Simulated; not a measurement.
Write a Python script for the program through its Python package that makes a ladder of methods at one geometry of C3H4OS, SMILES C#CS(C)=O. Level of theory (for the species named): B3LYP, def2-SVP basis, multiplicity 1. The script varies functional: b3lyp, r2scan, pbe, lc_wpbe.

```xyz
9

C    -2.0724    0.1322    0.8691
C    -1.1688    0.4668    0.1909
S     0.2326    0.9176   -0.8254
C     1.2269   -0.6225   -0.5237
O     0.7523    1.9018    0.1856
H    -2.9666   -0.0522    1.4549
H     1.2762   -0.8195    0.5562
H     0.6553   -1.4390   -1.0061
H     2.1531   -0.5313   -0.9185
```

`methods_c3h4os.py`:
```python
"""C3H4OS at several levels of theory."""

from pathlib import Path
import warnings

import dft
import numpy as np

warnings.simplefilter("ignore", dft.DeckWarning)

geometry_ang = [
    ("C", (-2.0724, 0.1322, 0.8691)),
    ("C", (-1.1688, 0.4668, 0.1909)),
    ("S", (0.2326, 0.9176, -0.8254)),
    ("C", (1.2269, -0.6225, -0.5237)),
    ("O", (0.7523, 1.9018, 0.1856)),
    ("H", (-2.9666, -0.0522, 1.4549)),
    ("H", (1.2762, -0.8195, 0.5562)),
    ("H", (0.6553, -1.439, -1.0061)),
    ("H", (2.1531, -0.5313, -0.9185)),
]
mol = dft.Crystal.molecule()
for symbol, xyz in geometry_ang:
    mol = mol.atom(symbol, xyz)

calc = mol.calculation().basis(gaussian="def2-SVP")

print("functional    E (Ha)        dipole (D)   HOMO (eV)  LUMO (eV)")
for name in ["b3lyp", "r2scan", "pbe", "lc_wpbe"]:
    data = calc.functional(name).forces().orbitals().run(runs_dir="runs").report
    lines = Path(data["orbitals_path"]).read_text().splitlines()
    field_of = lambda key: [line.split("=")[1].strip() for line in lines if line.startswith(key)]
    orbitals = [(27.211386 * float(e), s, float(n)) for e, s, n in zip(field_of("Ene="), field_of("Spin="), field_of("Occup="))]
    homo = max(e for e, _, n in orbitals if n > 0.5)
    lumo = min(e for e, _, n in orbitals if n < 0.5)
    dipole = 4.803205 * np.linalg.norm(data["charge_distribution"]["dipole_moment_e_ang"])
    print(f"{name:10s} {data['free_energy_ev'] / 27.211386246:14.6f} {dipole:9.3f} {homo:11.3f} {lumo:10.3f}")
```

```console
$ python methods_c3h4os.py
functional    E (Ha)        dipole (D)   HOMO (eV)  LUMO (eV)
b3lyp         -589.714454     3.617      -6.532     -0.651
r2scan        -589.562580     3.565      -5.712     -1.377
pbe           -589.300811     3.330      -5.353     -1.493
lc_wpbe       -589.447578     3.871      -9.486      1.958
```

What to keep in mind:
- Total energies depend on the basis set; only differences at equal settings carry meaning.
- The geometry is a force-field or estimated start, not a minimum of this method, and the basis set is short of its limit. A lower total doesn't mark the better method: functionals have no common bound, and MP2 and coupled cluster aren't variational.
- b3lyp holds the VWN-RPA fit, as in Gaussian; the form of ORCA and Turbomole is b3lyp5.
- Levels such as HOMO and LUMO are orbital energies: with these approximate functionals they aren't the ionisation energy and electron affinity, and their gap isn't the fundamental gap.
- Finished in 6.7 s on 1 thread of AMD EPYC 9R45 96-Core Processor (Zen 5), on a shared host, peak memory 0.25 GiB.

(Lines on the test bed's own set-up are left out of the output.)
